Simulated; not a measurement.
**Counterpoise correction, worked out**

The pair of HF (SMILES F, atoms 1–2) and CH₂F₂ (SMILES FCF, atoms 3–7), both closed shells, in one local arrangement (a lower one may exist), relaxed at PBE0-D4/def2-TZVP:

F1  (0.300, 0.446, -2.353)
H2  (-0.362, 0.255, -1.734)
F3  (0.243, -1.393, 1.108)
C4  (0.063, -0.087, 0.853)
F5  (-0.990, 0.034, -0.017)
H6  (-0.208, 0.430, 1.776)
H7  (0.953, 0.316, 0.366)
(Å)

Computed with an electronic-structure code (basis: def2-TZVPPD); correlated methods freeze the cores.

MP2 total energies in eV:

| system | geometry | basis functions | energy |
| --- | --- | --- | --- |
| pair | pair | all | -9225.45708 |
| HF | as in the pair | all (partner as ghosts) | -2730.38272 |
| CH₂F₂ | as in the pair | all (partner as ghosts) | -6494.91773 |
| HF | as in the pair | its own | -2730.37261 |
| CH₂F₂ | as in the pair | its own | -6494.90428 |
| HF | free (PBE0-D4 minimum) | its own | -2730.37406 |
| CH₂F₂ | free (PBE0-D4 minimum) | its own | -6494.90865 |

Problem. Work out the interaction energy with and without the counterpoise correction, the superposition error, and the binding energy from the relaxed fragments.

Solution. Without correction: -9225.45708 − (-2730.37261) − (-6494.90428) = -0.18019 eV.
With correction (each fragment in the whole basis): -9225.45708 − (-2730.38272) − (-6494.91773) = -0.15663 eV = -3.61 kcal/mol.
The superposition error is the difference, 0.02356 eV, 13 % of the uncorrected value: each fragment borrows its partner's functions.
Deformation from the free shapes: 0.00145 eV for HF and 0.00437 eV for CH₂F₂.
Binding energy from relaxed fragments: -0.15663 + 0.00145 + 0.00437 = -0.15081 eV = -3.48 kcal/mol (electronic, without zero-point energy; negative means bound). For comparison, the corrected interaction energy by CCSD(T) at an estimated basis limit (MP2 extrapolated from triple and quadruple zeta, plus CCSD(T) − MP2 in triple zeta) is -0.180 eV.

No T1 diagnostic of these runs exceeds 0.012.

For scale, one of the runs: CCSD(T)/def2-TZVPPD, 208 basis functions, launched by `dft run in.yaml --threads 4 --pin off --events-out ev --progress --plain --max-ram 9574MiB`. Time: 72 s of wall clock on 4 CPU threads of an Arm Neoverse V1; the host was shared. Peak host memory: 3.1 GiB.
